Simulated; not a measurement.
Input:

Input:
```yaml
crystal:
  periodic: [false, false, false]
  atoms:
    - {symbol: C, position_ang: [-0.00546747, -0.33997926, 0.73796613]}
    - {symbol: N, position_ang: [0.02394866, 0.91170238, -0.00302415]}
    - {symbol: C, position_ang: [-0.01251727, -0.34468226, -0.73569509]}
    - {symbol: H, position_ang: [-0.92089558, -0.54042672, 1.28685014]}
    - {symbol: H, position_ang: [-0.93314877, -0.54860096, -1.27450514]}
    - {symbol: H, position_ang: [0.90328267, -0.58837280, 1.27827652]}
    - {symbol: H, position_ang: [0.89102947, -0.59654704, -1.28307876]}
basis:
  gaussian:
    orbitals: cc-pVTZ
magnetization: {spin_polarized: true, initial_magnetization: 1}
correlation: {method: ccsd_t, electrons: outside_noble_gas}
```

Question: What final total energy does it print?

Answer: -133.03064 Eh (CCSD(T)/cc-pVTZ). The basis has 146 functions.

It need not be the lowest isomer of its formula.
